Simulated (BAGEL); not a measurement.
**HF/STO-3G (density fitting with cc-pvqz-jkfit) run of C4H10O (SMILES CCC(C)O)**

What is the vertical singlet–triplet gap of C4H10O at HF/STO-3G (density fitting with cc-pvqz-jkfit)? 

The calculation is run with BAGEL 1.2.2.

**1. The molecule**

C4H10O has 15 atoms, charge 0, and is taken as a singlet. SMILES: `CCC(C)O`. The coordinates come from a PBE0-D4/def2-TZVP relaxation. This is one conformer, not always the lowest.

Bond lengths: C1–C2 1.519 Å, C2–C3 1.522 Å, C3–C4 1.511 Å, C3–O5 1.419 Å, C1–H6 1.092 Å, C1–H7 1.094 Å, C1–H8 1.094 Å, C2–H9 1.096 Å, C2–H10 1.095 Å, C3–H11 1.103 Å, C4–H12 1.093 Å, C4–H13 1.092 Å, C4–H14 1.091 Å, O5–H15 0.960 Å. Some angles: C1–C2–C3 113.7°, C2–C3–C4 112.1°, C2–C3–O5 111.8°, C4–C3–O5 106.6°, C1–C2–H9 110.1°, C1–C2–H10 109.5°, C3–C2–H9 108.3°, C3–C2–H10 108.1°, C2–C1–H6 111.3°, C2–C1–H7 111.3°.

**2. A single-point energy at HF/STO-3G (density fitting with cc-pvqz-jkfit)**

job.json reads:

```json
{ "bagel": [

{
  "title": "molecule",
  "basis": "sto-3g",
  "df_basis": "cc-pvqz-jkfit",
  "angstrom": "true",
  "geometry": [
    { "atom": "C", "xyz": [      -0.341680,       1.889820,       0.148840 ] },
    { "atom": "C", "xyz": [       0.246250,       0.555410,       0.574300 ] },
    { "atom": "C", "xyz": [       0.032720,      -0.557700,      -0.441620 ] },
    { "atom": "C", "xyz": [       0.638430,      -1.865130,       0.011870 ] },
    { "atom": "O", "xyz": [      -1.345840,      -0.807320,      -0.668040 ] },
    { "atom": "H", "xyz": [      -0.112200,       2.673510,       0.873520 ] },
    { "atom": "H", "xyz": [       0.056600,       2.209210,      -0.819210 ] },
    { "atom": "H", "xyz": [      -1.431990,       1.846250,       0.069360 ] },
    { "atom": "H", "xyz": [      -0.189870,       0.239360,       1.528330 ] },
    { "atom": "H", "xyz": [       1.323680,       0.665300,       0.738080 ] },
    { "atom": "H", "xyz": [       0.507880,      -0.255170,      -1.389540 ] },
    { "atom": "H", "xyz": [       0.176750,      -2.188110,       0.948290 ] },
    { "atom": "H", "xyz": [       1.713180,      -1.758160,       0.172670 ] },
    { "atom": "H", "xyz": [       0.473090,      -2.642210,      -0.735990 ] },
    { "atom": "H", "xyz": [      -1.747030,      -0.005060,      -1.010840 ] }
  ]
},

{ "title": "hf", "charge": 0 },

{ "title": "print", "file": "orbitals.molden", "orbitals": "true" }

]}
```

Launch:

```bash
BAGEL_NUM_THREADS=1 BAGEL job.json > job.out
```

Output:

```text
* using 1 threads per process

  ===============================================================
  ===============================================================

  *** Geometry ***

  { "atom" : "C", "xyz" : [     -0.645682,      3.571242,      0.281267 ] },
  { "atom" : "C", "xyz" : [      0.465345,      1.049573,      1.085270 ] },
  { "atom" : "C", "xyz" : [      0.061832,     -1.053900,     -0.834541 ] },
  { "atom" : "C", "xyz" : [      1.206458,     -3.524585,      0.022431 ] },
  { "atom" : "O", "xyz" : [     -2.543269,     -1.525614,     -1.262413 ] },
  { "atom" : "H", "xyz" : [     -0.212027,      5.052202,      1.650714 ] },
  { "atom" : "H", "xyz" : [      0.106958,      4.174802,     -1.548083 ] },
  { "atom" : "H", "xyz" : [     -2.706069,      3.488907,      0.131071 ] },
  { "atom" : "H", "xyz" : [     -0.358802,      0.452325,      2.888125 ] },
  { "atom" : "H", "xyz" : [      2.501393,      1.257235,      1.394769 ] },
  { "atom" : "H", "xyz" : [      0.959754,     -0.482201,     -2.625850 ] },
  { "atom" : "H", "xyz" : [      0.334009,     -4.134929,      1.792008 ] },
  { "atom" : "H", "xyz" : [      3.237441,     -3.322441,      0.326299 ] },
  { "atom" : "H", "xyz" : [      0.894011,     -4.993053,     -1.390820 ] },
  { "atom" : "H", "xyz" : [     -3.301408,     -0.009562,     -1.910211 ] },

  Number of auxiliary basis functions:     1040

  Since a DF basis is specified, we compute 2- and 3-index integrals:
    o Being stored without compression. Storage requirement is 0.010 GB

  Number of basis functions:       35
  Number of electrons      :       42

    * METHOD: MOLECULE                             1.38

  *** RHF ***

  === Nuclear Repulsion ===
   194.4233093076

      * DIIS with orbital gradients will be used.

  === RHF iteration (sto-3g) ===
      0       -229.21962888          0.01285816           0.09
      1       -229.28650354          0.00319274           0.09
      2       -229.29046434          0.00069122           0.08
      3       -229.29075175          0.00005841           0.09
      4       -229.29075378          0.00001466           0.08
      5       -229.29075394          0.00000271           0.08
      6       -229.29075395          0.00000065           0.07
      7       -229.29075395          0.00000017           0.08
      8       -229.29075395          0.00000004           0.08
      9       -229.29075395          0.00000001           0.08
    * SCF iteration converged.

    * Permanent dipole moment:
           (   -0.277117,    -0.496829,     0.053551) a.u.

    * METHOD: HF                                   1.01

    * METHOD: PRINT                                0.00

  ===============================================================
```

It took 2.5 s on 1 thread of Arm Neoverse V1, shared host; peak memory 0.11 GiB.

**3. The triplet at the same level**

hf.json reads:

```json
{ "bagel" : [

{
  "title" : "molecule",
  "basis" : "sto-3g",
  "df_basis" : "cc-pvqz-jkfit",
  "angstrom" : true,
  "geometry" : [
    { "atom" : "C", "xyz" : [   -0.341680,    1.889820,    0.148840 ] },
    { "atom" : "C", "xyz" : [    0.246250,    0.555410,    0.574300 ] },
    { "atom" : "C", "xyz" : [    0.032720,   -0.557700,   -0.441620 ] },
    { "atom" : "C", "xyz" : [    0.638430,   -1.865130,    0.011870 ] },
    { "atom" : "O", "xyz" : [   -1.345840,   -0.807320,   -0.668040 ] },
    { "atom" : "H", "xyz" : [   -0.112200,    2.673510,    0.873520 ] },
    { "atom" : "H", "xyz" : [    0.056600,    2.209210,   -0.819210 ] },
    { "atom" : "H", "xyz" : [   -1.431990,    1.846250,    0.069360 ] },
    { "atom" : "H", "xyz" : [   -0.189870,    0.239360,    1.528330 ] },
    { "atom" : "H", "xyz" : [    1.323680,    0.665300,    0.738080 ] },
    { "atom" : "H", "xyz" : [    0.507880,   -0.255170,   -1.389540 ] },
    { "atom" : "H", "xyz" : [    0.176750,   -2.188110,    0.948290 ] },
    { "atom" : "H", "xyz" : [    1.713180,   -1.758160,    0.172670 ] },
    { "atom" : "H", "xyz" : [    0.473090,   -2.642210,   -0.735990 ] },
    { "atom" : "H", "xyz" : [   -1.747030,   -0.005060,   -1.010840 ] }
  ]
},
{ "title" : "uhf", "nopen" : 2 },
{ "title" : "print", "file" : "orbitals.molden", "orbitals" : true }

]}
```

Launch:

```bash
BAGEL_NUM_THREADS=1 BAGEL hf.json > hf.out
```

Output:

```text
* using 1 threads per process

  ===============================================================
  ===============================================================

  *** Geometry ***

  { "atom" : "C", "xyz" : [     -0.645682,      3.571242,      0.281267 ] },
  { "atom" : "C", "xyz" : [      0.465345,      1.049573,      1.085270 ] },
  { "atom" : "C", "xyz" : [      0.061832,     -1.053900,     -0.834541 ] },
  { "atom" : "C", "xyz" : [      1.206458,     -3.524585,      0.022431 ] },
  { "atom" : "O", "xyz" : [     -2.543269,     -1.525614,     -1.262413 ] },
  { "atom" : "H", "xyz" : [     -0.212027,      5.052202,      1.650714 ] },
[... 7 lines of this table left out ...]
  { "atom" : "H", "xyz" : [      0.894011,     -4.993053,     -1.390820 ] },
  { "atom" : "H", "xyz" : [     -3.301408,     -0.009562,     -1.910211 ] },

  Number of auxiliary basis functions:     1040

  Since a DF basis is specified, we compute 2- and 3-index integrals:
    o Being stored without compression. Storage requirement is 0.010 GB

  Number of basis functions:       35
  Number of electrons      :       42

    * METHOD: MOLECULE                             1.39

  *** Open-shell HF ***

  === Nuclear Repulsion ===
   194.4233093076

      * DIIS with orbital gradients will be used.

  === UHF iteration (sto-3g) ===
      0       -228.72541902          0.02527142           0.18
      1       -228.85785075          0.01336834           0.18
      2       -228.90329402          0.00619740           0.18
      3       -228.91625121          0.00350993           0.18
      4       -228.92272953          0.00087219           0.18
      5       -228.92296803          0.00041817           0.18
[... 16 lines of this table left out ...]
     22       -228.92326983          0.00000002           0.17
     23       -228.92326983          0.00000001           0.17
    * SCF iteration converged.

    * S^2 (UHF) is 2.0083

    * Permanent dipole moment:
           (    0.460326,    -0.179684,     0.220866) a.u.

    * METHOD: UHF                                  4.42

    * METHOD: PRINT                                0.00

  ===============================================================
```

It took 6 s on 1 thread of Arm Neoverse V1, shared host; peak memory 0.11 GiB.

**4. What came out**

At HF/STO-3G (density fitting with cc-pvqz-jkfit):

| quantity | value |
| --- | --- |
| singlet: total energy | -229.29075 Eh |
| singlet: dipole moment | 1.45 D |
| singlet: HOMO energy | -9.24 eV |
| singlet: LUMO energy | 14.99 eV |
| singlet: HOMO–LUMO gap | 24.23 eV |
| triplet: total energy | -228.92327 Eh |
| triplet: dipole moment | 1.38 D |
| triplet: ⟨S²⟩ | 2.008 |
| vertical energy of the triplet above the singlet | 10.000 eV |

In words: At this shape the triplet lies 10.00 eV (965 kJ/mol) above the singlet. In a minimal basis such a difference can be off by several eV, whatever the method.
